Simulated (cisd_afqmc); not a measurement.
Input (AFQMC/CISD/cc-pV(D+d)Z; cisd_afqmc is a phaseless AFQMC code with CISD trial states that reads the integrals written by the unnamed code): A basis named .json is the Basis Set Exchange file of that set.

Unnamed-code input:
```python
import cisd_afqmc

open("ham.yaml", "w").write("""\
crystal:
  periodic: [false, false, false]
  atoms:
    - {symbol: F, position_ang: [-0.00000000, -0.00000000, -1.07478781]}
    - {symbol: Cl, position_ang: [0.00000000, 0.00000000, 0.56900531]}
basis:
  gaussian:
    orbitals: cc-pV_D+d_Z.json
magnetization: {spin_polarized: false}
correlation: {method: ccsd, electrons: outside_noble_gas, hamiltonian_folder: ham}
""")
rep = cisd_afqmc.dft("ham.yaml")
e_ccsd = rep["correlation"]["coupled_cluster"]["energy"]["hartree"]
out = cisd_afqmc.run("ham", e_ccsd, trial="CISD", walkers=2000, populations=1, threads=12, dt=0.005, steps=40, early=24, settle=10, least=100,
    cut=5e-5, rank_cut=2e-4, target=0.0004, seconds=1000, seed=4, memory=62639, gpu=True)
```

Output:

```
orbitals 31, occupied [7], factors 168 of 367, rank of the doubles 91 of 168
E(HF) = -558.847028
E(CCSD) on the cut factors = -559.194760, shift to the whole factors -0.000005
Energy of the trial state on the determinant = -559.194656
  tau behind 7.2 of longer steps, mean of the populations' last blocks
   2.0  -559.20392
   4.0  -559.20384
   6.0  -559.20351
   8.0  -559.20215
  10.0  -559.20291
  12.0  -559.20299
  14.0  -559.20254
  16.0  -559.20334
  18.0  -559.20293
  20.0  -559.20368
  22.0  -559.20351
blocks 100 (0 outliers left out), error by blocks joined: 1: 0.00011, 2: 0.00014, 4: 0.00016, 8: 0.00015
E(AFQMC/CISD) = -559.20314 +/- 0.00016
```
